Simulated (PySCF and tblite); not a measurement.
Values are calculated unless marked as measured or tabulated.
1,3-Pentadiene, (E)-, C5H8, numbered as in [CH2:1]=[CH:2]/[CH:3]=[CH:4]/[CH3:5].

Conformers came from 90 starts (ETKDG and KDG, MMFF94s, GFN2-xTB); geometries are PBE0-D3(BJ)/def2-SVP. Weights use B3LYP-D3(BJ)/def2-TZVP energies plus GFN2-xTB zero-point and thermal terms (modes under about 100 cm⁻¹ blended into free rotors). Symmetry numbers and mirror images are counted. Conformers within 3 kcal/mol (GFN2-xTB free energy) were kept, 8 at most. Of two unlike H on one atom, a is the less shielded (wB97X-D/pcSseg-2). Run with PySCF (density fitting) and tblite.

An NOE distance is ⟨r⁻⁶⟩^(−1/6) over all pairs of like atoms and, for the average, over conformers.

Torsions listed: C1–C2–C3–C4. Of a mirror pair one member is shown.

| conformer | shape | weight % |
| --- | --- | --- |
| 1 | 180° | 99.2 |
| 2 | 29° | 0.8 |

Which H–H contacts under 3.5 Å would NOEs report (pairs on one atom left out) at 298.15 K?


```csv
pair,in 1 (Å),in 2 (Å),average (Å)
H2 ··· H4,2.44,3.73,2.44
H1b ··· H2,2.45,2.42,2.45
H1a ··· H3,2.53,3.80,2.53
H4 ··· H5,2.69,2.69,2.69
H3 ··· H5,2.84,2.81,2.84
H3 ··· H4,3.07,3.07,3.07
H1a ··· H2,3.09,3.08,3.09
H2 ··· H3,3.13,2.46,3.11
```

Longer pairs under the limit may be missing.

The calculation behind this (13 atoms in its input) took 3 min on one thread of Arm Neoverse V2. The host was shared with other jobs, which can slow a run.
